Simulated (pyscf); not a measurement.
`[CH3][O][Cr](=[O])(=[O])[OH]` → `[O]=[Cr](=[O])=[O]` + `[CH3][OH]`, an elimination (singlet surface; Cr–O, H–O broken, H–O formed). Structures and frequencies: ωB97X-D3(BJ)/def2-SVP in PySCF. Energies in kJ/mol from the reactant's lowest minimum found.

Small-basis levels: PySCF, no dispersion term, spherical d functions. GFN2-xTB: tblite. Cost: rough CPU time at the saddle relative to B3LYP/6-31G*+LANL2DZ, from one job on a shared machine.

```tsv
level	barrier	reaction energy	cost
HF/STO-3G	267.5	+457.9	0.05
HF/3-21G	210.8	+339.6	0.10
HF/6-31G*+LANL2DZ	221.0	+240.7	0.1
MP2/6-31G*+LANL2DZ	196.7	+265.4	0.2
PBE/6-31G*+LANL2DZ	175.1	+272.6	2
B3LYP/STO-3G	177.3	+468.4	0.7
B3LYP/LANL2DZ	197.1	+273.6	0.8
B3LYP/6-31G*+LANL2DZ	189.2	+266.0	1
M06-2X/6-31G*+LANL2DZ	183.8	+269.7	3
B3LYP/6-311+G**+LANL2DZ	189.8	+240.4	2
B3LYP/def2-SVP	182.4	+264.5	1
GFN2-xTB	214.9	+370.5	–
ωB97M-D3(BJ)/def2-TZVP	184.2	+257.2	–
```

Against the last row the barrier runs from -9.1 (PBE/6-31G*+LANL2DZ) to +83.4 kJ/mol (HF/STO-3G). ωB97M-D3(BJ)/def2-TZVP has limits of its own. On the product side the descent ends in an adduct with a Cr–O contact, 196.7 kJ/mol under the separated species and 116.2 kJ/mol under the saddle at ωB97X-D3(BJ)/def2-TZVP. At ωB97M-D3(BJ) the saddle lies under the separated products, which points to a path from their complex (located at ωB97X-D3(BJ) alone), and parting the products costs more than the saddle. What is counted as broken (Cr–O) persists as a longer contact in the product adduct; parting that adduct is a step of its own. One saddle was located; it need not be the lowest between these sides.
